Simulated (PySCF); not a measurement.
F2, triplet, at the geometry of the source list (a higher spin typed on purpose: for a closed-shell molecule this is an excited state).

PySCF was given this input:
```python
from pyscf import gto, scf, dft

mol = gto.M(
    atom='''
F     0.70100000    0.00000000    0.00000000
F    -0.70100000    0.00000000    0.00000000
''',
    basis='6-311g**',
    spin=2,
    verbose=4,
)

mf = dft.UKS(mol)
mf.xc = 'blyp'
mf.kernel()
```

### Question
What does this run give for the <S^2>, total energy, dipole moment?

### Answer

```yaml
"<S^2>": 2.003
total_energy: -199.451290 Ha
dipole_moment: 0.00 D
```

These values belong to the state on which the SCF converged, which isn't shown to be the lowest.
